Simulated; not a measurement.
The input, for the program:

```yaml
crystal:
  periodic: [false, false, false]
  atoms:
    - {symbol: N, position_ang: [0.000000, 0.000000, 0.000000]}
    - {symbol: O, position_ang: [0.000000, 0.000000, 3.862000]}
basis:
  gaussian: {orbitals: 6-31G}
magnetization: {spin_polarized: true, initial_magnetization: 3}
hamiltonian: {xc: {name: PBE}}
correlation: {method: rpa, electrons: outside_noble_gas}
```

```sh
$ dft run in.yaml --threads 1 --pin off --events-out ev --progress --plain --max-ram 2393MiB
```

(1) Roughly how long does this take on 1 thread of Arm Neoverse V2, shared host, and how much host memory?

```
207 factors; integrals over basis functions are off by at most 2.3e-4 eV
mean field evaluation 1: about -3507.5525 eV, gradient 3.5e1 eV
mean field evaluation 2: about -3507.5485 eV, gradient 3.5e1 eV
mean field evaluation 4: about -3444.1049 eV, gradient 8.3e1 eV
mean field evaluation 8: about -3521.1519 eV, gradient 3.5e0 eV
mean field evaluation 16: about -3522.6195 eV, gradient 2.0e-3 eV
mean field evaluation 32: about -3522.5177 eV, gradient 4.7e0 eV
mean field evaluation 64: about -3522.6163 eV, gradient 3.4e-2 eV
mean field evaluation 96: about -3522.6194 eV, gradient 6.0e-3 eV
mean field evaluation 128: about -3508.6609 eV, gradient 3.0e1 eV
mean field evaluation 160: about -3522.6177 eV, gradient 6.0e-2 eV
mean field evaluation 192: about -3522.1557 eV, gradient 2.6e-2 eV
mean field evaluation 224: about -3369.1851 eV, gradient 7.7e1 eV
mean field -3522.61954298 eV, -129.4538804871 hartree, gradient 6.6e-10 eV, S^2 4.743642; 17 other end points of the search recorded, 0 dependent functions left out
2 core orbitals not correlated: weight in the atoms' cores, before any rotation towards them, 1.000 or more for the frozen orbitals, at most 0.000 for the correlated occupied ones
reference -3513.47755213 eV, -129.1179185202 hartree; 7, 4 occupied and 9, 12 virtual orbitals, 207 factors
Total energy: -3519.04629879 eV, -129.3225661854 hartree
```

Results:

(1) 5.5 s wall and 0.15 GiB.
